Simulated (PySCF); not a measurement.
Compound: trimethylhydrazine, C3H10N2.
InChI=1S/C3H10N2/c1-4-5(2)3/h4H,1-3H3

Torsions of this conformer, `[CH3:1][NH:2][N:3]([CH3:4])[CH3:5]`: C1–N2–N3–C4 -84°.

The closed-shell ground state was solved at several levels (PySCF, density fitting, gas phase, non-relativistic). Geometry: GFN2-xTB, one conformer, isolated molecule.

```
          level  basis functions  total energy (Eh)  HOMO (eV)  LUMO (eV)  gap (eV)  dipole (D)
B3LYP/def2-SVPD              180          -229.6435      -6.22       0.43      6.65        1.23
  PBE0/pcSseg-1              135          -229.4867      -6.36       1.43      7.79        1.31
```

**Question.** Estimate the row for B3LYP/pcJ-1, a basis of 235 functions; the other rows only guide the guess.

**Answer.** Total energy -229.8108 Eh, HOMO -6.13 eV, LUMO 1.14 eV, gap 7.27 eV, dipole 1.26 D.

**Question.** Over all these levels, which gives the widest orbital gap and which the narrowest?

**Answer.** PBE0/pcSseg-1 (global hybrid, 25 % exact exchange) has the widest, 7.79 eV, and B3LYP/def2-SVPD (global hybrid, 20 % exact exchange) the narrowest, 6.65 eV. Functional and basis both differ between the two, so the spread mixes both effects.

**Question.** How far do the dipole and the HOMO energy spread over the levels?

**Answer.** The dipole runs from 1.23 to 1.31 D (mean 1.27 D) and the HOMO from -6.36 to -6.13 eV.

Wall-clock times with 15 atoms in the input: PBE0/pcSseg-1 NMR shielding, 33 s; TDDFT B3LYP/def2-SVPD, 50 s; B3LYP/pcJ-1 indirect spin-spin coupling, 73 s. They ran on one thread (processor not recorded). Each time covers all that its run computed.
